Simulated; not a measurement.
Which is lower?

The two ends of one reaction step of C$_{2}$H$_{2}$ClF$_{3}$, singlet (PBE0-D4/def2-TZVP).

A:

| atom | x (Å) | y (Å) | z (Å) |
| --- | --- | --- | --- |
| F1 | -1.4349 | -0.9206 | 0.2913 |
| C2 | -0.2211 | -0.6465 | -0.1965 |
| F3 | -0.2826 | -0.7631 | -1.5323 |
| Cl4 | 0.9262 | -1.8296 | 0.4354 |
| C5 | 0.1834 | 0.7781 | 0.1305 |
| F6 | 0.2573 | 0.9544 | 1.4792 |
| H7 | 1.1536 | 0.9852 | -0.3254 |
| H8 | -0.5819 | 1.4421 | -0.2823 |

B:

```
8
angstrom
F -2.4581 0.3466 0.0527
C 0.6155 -0.6594 -0.2596
F 0.4178 -0.9921 -1.5231
Cl 0.7886 -1.9661 0.8002
C 0.6812 0.6223 0.0875
F 0.9028 0.9870 1.3423
H 0.5938 1.4287 -0.6295
H -1.5415 0.2329 0.1296
```

Program: an electronic-structure code. Basis: def2-TZVPP. Cores are frozen in the correlated methods. B3LYP uses VWN-RPA correlation.

(1) Which structure is lower at CCSD(T), and by how much? (To be estimated.)

T1 diagnostic: at most 0.012.

## Answers

(1) The calculation gives: A, by 106.0 kJ/mol (electronic energy, against the other). By their contacts, A is C₂H₂ClF₃ (FCC(F)(F)Cl) and B is a complex of C₂HClF₂ (FC=C(F)Cl) + HF.

All methods give the same order:

| method | E(B) − E(A) (kJ/mol) |
| --- | --- |
| SPW92 | 119.4 |
| PBE-D4 | 94.8 |
| BLYP-D4 | 82.9 |
| r2SCAN-D4 | 112.8 |
| B97M-V | 111.7 |
| PBE0-D4 | 110.7 |
| B3LYP-D4 | 97.7 |
| r2SCAN0-D4 | 121.2 |
| BHLYP-D4 | 117.8 |
| CAM-B3LYP-D4 | 113.1 |
| wB97X-V | 124.0 |
| wB97M-V | 114.2 |
| B2PLYP | 101.9 |
| PBE-QIDH | 119.0 |
| RPA on PBE | 108.1 |
| HF | 127.5 |
| MP2 | 104.1 |
| CCSD | 110.6 |
| CCSD(T) | 106.0 |

For scale, one of the runs: CCSD(T)/def2-TZVPP, 225 basis functions, launched by `dft run in.yaml --threads 4 --pin off --events-out ev --progress --plain --max-ram 9574MiB`. Time: 93 s of wall clock on 4 CPU threads of a Oxide Virtual Turin-like; the host was shared. Peak host memory: 4.1 GiB.
